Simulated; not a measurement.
# OSi: relaxing the atoms, harmonic vibrations and batch of displaced points

The task, for OSi: 3 runs in a chain (relaxing the atoms, harmonic vibrations and batch of displaced points).

Method: DFT PBE0, Gaussian basis cc-pV(T+d)Z.

## (1) The system as given

Bond lengths: Si1–O2 1.520 Å.

As a file:

```xyz
2

Si    0.0000    0.0000    0.0000
O     0.0000    0.0000    1.5200
```

## (2) Relaxing the atoms: OSi

The input, input.yaml:

```yaml
relax:
  f_tol: 0.0002
  max_steps: 200
crystal:
  periodic: [false, false, false]
  atoms:
    - { symbol: Si, position_ang: [0.0, 0.0, 0.0] }
    - { symbol: O, position_ang: [0.0, 0.0, 1.52] }
basis:
  gaussian: { orbitals: "cc-pV(T+d)Z.json" }
hamiltonian:
  xc: pbe0
accuracy: high
```

Started as:

```
$ dft run input.yaml --threads 1 --pin off --max-ram 8192MiB --backend cpu --events-out ev --progress --plain --runs-dir out
```

Output (excerpt; [...] marks lines left out):

```text
[...]
Functional definition: PBE0
[...]
1025 factors; integrals over basis functions are off by at most 2.1e-9 eV
[...]
mean field -9920.15961128 eV, -364.5591415888 hartree, gradient 5.7e-9 eV, S^2 0.000000; 0 other end points of the search recorded, 0 dependent functions left out
[...]
reference -9920.15961286 eV, -364.5591416469 hartree; 11, 11 occupied and 58, 58 virtual orbitals, 1025 factors
relax step   1: F+E_penalty+E_count = -9920.15961128 eV  Δ(F+E_penalty+E_count) = +0.000e0 eV  max|allowed force component| = 8.103e-1 eV/Å  Δτ_max = 0.0000 Å  (28 SCF iters, accepted)
[...]
relax step   4: F+E_penalty+E_count = -9920.16525896 eV  Δ(F+E_penalty+E_count) = -9.047e-7 eV  max|allowed force component| = 3.358e-3 eV/Å  Δτ_max = 0.0001 Å  (25 SCF iters, accepted)
[...]
relax step   5: F+E_penalty+E_count = -9920.16525906 eV  Δ(F+E_penalty+E_count) = -9.210e-8 eV  max|allowed force component| = 5.257e-7 eV/Å  Δτ_max = 0.0000 Å  (26 SCF iters, accepted)
1025 factors; integrals over basis functions are off by at most 2.1e-9 eV
[...]
mean field -9920.16525906 eV, -364.5593491408 hartree, gradient 8.8e-9 eV, S^2 0.000000; 1 other end points of the search recorded, 0 dependent functions left out
[...]
reference -9920.16526063 eV, -364.5593491988 hartree; 11, 11 occupied and 58, 58 virtual orbitals, 1025 factors
Total energy: -9920.16526063 eV, -364.5593491988 hartree
Atom 0 at    -0.000000    -0.000000     0.006880 Å, force    -0.000000    -0.000000     0.000001 eV/Å
Atom 1 at     0.000000     0.000000     1.513120 Å, force     0.000000    -0.000000    -0.000001 eV/Å
Dipole moment:     0.000000     0.000000    -0.614121 e Å
```

Run time: 16 s. Hardware: 1 thread of Intel Xeon at 2.30GHz, shared host; peak memory 0.17 GiB.

Step by step:

| step | E - E(step 1) (eV) | largest force component (eV/Å) |
| --- | --- | --- |
| 1 | 0.0000 | 0.8103 |
| 2 | -0.0044 | 0.3864 |
| 3 | -0.0056 | 0.0111 |
| 4 | -0.0056 | 0.0034 |
| 5 | -0.0056 | 0.0000 |

Step 1 is the start.

Before: Bond lengths: Si1–O2 1.520 Å.

After: Bond lengths: Si1–O2 1.506 Å.

## (3) Harmonic vibrations

It takes the final geometry of step 2.

The input, input.yaml:

```yaml
crystal:
  periodic: [false, false, false]
  atoms:
    - { symbol: Si, position_ang: [0.0, 0.0, 0.00688007] }
    - { symbol: O, position_ang: [0.0, 0.0, 1.51311993] }
basis:
  gaussian: { orbitals: "cc-pV(T+d)Z.json" }
hamiltonian:
  xc: pbe0
accuracy: high
phonons: {}
```

Started as:

```
$ dft run input.yaml --threads 1 --pin off --max-ram 8192MiB --backend cpu --events-out ev --progress --plain --runs-dir out
```

Output (excerpt; [...] marks lines left out):

```text
[...]
[... 1 set-up line as earlier in the session ...]
[...]
1023 factors; integrals over basis functions are off by at most 2.1e-9 eV
[...]
mean field -9920.16525906 eV, -364.5593491408 hartree, gradient 5.4e-9 eV, S^2 0.000000; 0 other end points of the search recorded, 0 dependent functions left out
[...]
reference -9920.16526063 eV, -364.5593491988 hartree; 11, 11 occupied and 58, 58 virtual orbitals, 1023 factors
[...]
1023 factors; integrals over basis functions are off by at most 2.1e-9 eV
mean field -9920.16525906 eV, -364.5593491408 hartree, gradient 7.8e-9 eV, S^2 0.000000; 0 other end points of the search recorded, 0 dependent functions left out
[...]
reference -9920.16526063 eV, -364.5593491988 hartree; 11, 11 occupied and 58, 58 virtual orbitals, 1023 factors
[...]
1023 factors; integrals over basis functions are off by at most 2.1e-9 eV
[...]
1023 factors; integrals over basis functions are off by at most 2.1e-9 eV
mean field -9920.16506863 eV, -364.5593421428 hartree, gradient 2.1e-8 eV, S^2 0.000000; 0 other end points of the search recorded, 0 dependent functions left out
[...]
reference -9920.16507021 eV, -364.5593422009 hartree; 11, 11 occupied and 58, 58 virtual orbitals, 1023 factors
[...]
1023 factors; integrals over basis functions are off by at most 2.1e-9 eV
[...]
mean field -9920.16506682 eV, -364.5593420763 hartree, gradient 1.6e-8 eV, S^2 0.000000; 0 other end points of the search recorded, 0 dependent functions left out
[...]
reference -9920.16506840 eV, -364.5593421343 hartree; 11, 11 occupied and 58, 58 virtual orbitals, 1023 factors
Total energy: -9920.16526063 eV, -364.5593491988 hartree
Atom 0 at     0.000000     0.000000     0.006880 Å, force    -0.000000     0.000000    -0.000000 eV/Å
Atom 1 at     0.000000     0.000000     1.513120 Å, force     0.000000    -0.000000     0.000000 eV/Å
Dipole moment:    -0.000000    -0.000000    -0.614121 e Å
Vibrations: 1278.07 cm⁻¹, zero-point energy 0.079230 eV
```

Wall time 23 s (1 thread of Intel Xeon at 2.30GHz, shared host); peak memory 0.17 GiB.

Harmonic frequencies from the force constants, with rigid motions projected out (i: imaginary):

| mode | cm⁻¹ |
| --- | --- |
| 1 | 1279 |

## (4) Batch of displaced points

It takes final geometries of earlier steps.

The input, input.yaml:

```yaml
basis:
  gaussian: { orbitals: "cc-pV(T+d)Z.json" }
hamiltonian:
  xc: pbe0
accuracy: high
batch:
  members: [po.yaml, p0_1.yaml, p0_m1.yaml, p0_2.yaml, p0_m2.yaml]
output:
  forces: true
scf:
  lower_state_search: "off"
# p0_1.yaml, one of 5 members:
crystal:
  periodic: [false, false, false]
  atoms:
    - { symbol: Si, position_ang: [0.0, 0.0, 0.0022519] }
    - { symbol: O, position_ang: [0.0, 0.0, 1.52121513] }
```

Output (excerpt; [...] marks lines left out):

```text
[...]
[... 1 set-up line as earlier in the session ...]
[...]
Member 0: Total energy: -9920.16526063 eV, -364.5593491988 hartree
Member 0: Atom 0 at     0.000000     0.000000     0.006880 Å, force    -0.000000     0.000000    -0.000000 eV/Å
Member 0: Atom 1 at     0.000000     0.000000     1.513120 Å, force     0.000000    -0.000000     0.000000 eV/Å
Member 0: Dipole moment:    -0.000000    -0.000000    -0.614121 e Å
Member 0: Checks for a lower state left out: stability, starts, cluster_reference, orbital_swaps, neighbouring_geometries, increment
Member 1: Total energy: -9920.16042246 eV, -364.5591713992 hartree
Member 1: Atom 0 at     0.000000     0.000000     0.002252 Å, force     0.000000     0.000000     0.751432 eV/Å
Member 1: Atom 1 at     0.000000     0.000000     1.521215 Å, force    -0.000000    -0.000000    -0.751432 eV/Å
Member 1: Dipole moment:    -0.000000     0.000000    -0.623086 e Å
[...]
Member 3: Total energy: -9920.14636315 eV, -364.5586547289 hartree
Member 3: Atom 0 at     0.000000     0.000000    -0.002376 Å, force     0.000000     0.000000     1.450035 eV/Å
Member 3: Atom 1 at     0.000000     0.000000     1.529310 Å, force    -0.000000    -0.000000    -1.450035 eV/Å
Member 3: Dipole moment:    -0.000000     0.000000    -0.632060 e Å
Member 3: Checks for a lower state left out: stability, starts, cluster_reference, orbital_swaps, neighbouring_geometries, increment
Member 4: Total energy: -9920.14445295 eV, -364.5585845304 hartree
Member 4: Atom 0 at     0.000000     0.000000     0.016136 Å, force    -0.000000    -0.000000    -1.675348 eV/Å
Member 4: Atom 1 at     0.000000     0.000000     1.496930 Å, force    -0.000000     0.000000     1.675348 eV/Å
Member 4: Dipole moment:     0.000000    -0.000000    -0.596233 e Å
Member 4: Checks for a lower state left out: stability, starts, cluster_reference, orbital_swaps, neighbouring_geometries, increment
```

Wall time 9.5 s (1 thread of Intel Xeon at 2.30GHz, shared host); peak memory 0.15 GiB.

## (5) The runs side by side

| step | energy above the lowest (eV) | charge | 2S+1 typed | ⟨S²⟩ | dipole (D) | bond (Å) | time |
| --- | --- | --- | --- | --- | --- | --- | --- |
| 2 | 0.000 | 0 | 1 | 0.00 | 2.95 | 1.506 | 16 s |
| 3 | 0.000 | 0 | 1 | 0.00 | 2.95 | 1.506 | 23 s |
| 4 | 0.000 | 0 | 1 | 0.00 | 2.95 | 1.506 | 9.5 s |

```
                     quantity      value
harmonic frequencies (step 3)  1279 cm⁻¹
   zero-point energy (step 3)   0.079 eV
```

In words: In step 3 all modes are real: a minimum.
